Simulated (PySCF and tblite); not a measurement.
Results of a calculation; reference values are marked as such.
# Barrier and rate of a rotation

System: C₃H₆O₂, numbered as in [CH3:1][CH2:2][C:3](=[O:4])[OH:5].

Motion: rotation about the C3–O5 bond (torsion C2–C3–O5–H from -180° to 0°, rising). The path came from a restrained scan, a climbing-image band and a saddle search at GFN2-xTB; energies are PBE0/pcSseg-1 + D3(BJ)//B3LYP-D3(BJ)/def2-SVP, thermal terms GFN2-xTB. Rates follow Eyring's equation with the number of equivalent paths and no tunnelling. (PySCF 2.14 with density fitting, tblite 0.8.)

```csv
point,symmetry,E(GFN2) kcal/mol,E(DFT) kcal/mol,ZPE change kcal/mol,lowest mode cm⁻¹,dipole D
start,Cs,0.0,0.0,0.00,27,1.59
saddle,C1,13.2,13.6,-1.08,582i,3.22
end,Cs,6.3,5.9,-0.16,56,4.33
```

```
Electronic barrier                                      : 13.6 kcal/mol
Barrier with zero-point energy                          : 12.5 kcal/mol
ΔH‡ (298 K)                                             : 12.4 kcal/mol
ΔS‡ (298 K, symmetry apart)                             : -1.0 cal/(mol K)
Paths                                                   : 2 equivalent paths
End point                                               : a different minimum
Mean lifetime of the start against this motion at 298 K : 160 µs
Cost                                                    : 79 s on 1 thread of INTEL XEON PLATINUM 8581C @ 2.30GHz (shared host) (rough), peak memory 0.55 GiB, launched as `OMP_NUM_THREADS=1 python ens_run.py task.json out`
```

| T/K | ΔG‡ kcal/mol | k s⁻¹ | ΔG kcal/mol | k back s⁻¹ |
| --- | --- | --- | --- | --- |
| 150 | 12.6 | 3.1×10⁻⁶ | 5.8 | 893 |
| 200 | 12.6 | 0.14 | 5.8 | 3.4×10⁵ |
| 250 | 12.6 | 95 | 5.8 | 1.2×10⁷ |
| 298 | 12.7 | 6450 | 5.9 | 1.3×10⁸ |
| 350 | 12.7 | 1.7×10⁵ | 5.9 | 8×10⁸ |
| 400 | 12.8 | 1.8×10⁶ | 5.9 | 3×10⁹ |
| 500 | 12.9 | 4.8×10⁷ | 5.9 | 1.9×10¹⁰ |

ΔG and ΔG‡ leave out symmetry numbers and mirror images; rates count paths: 2 out, 2 back.

Hardware: one thread of Intel Xeon Platinum 8581C. The machine was shared with other jobs.
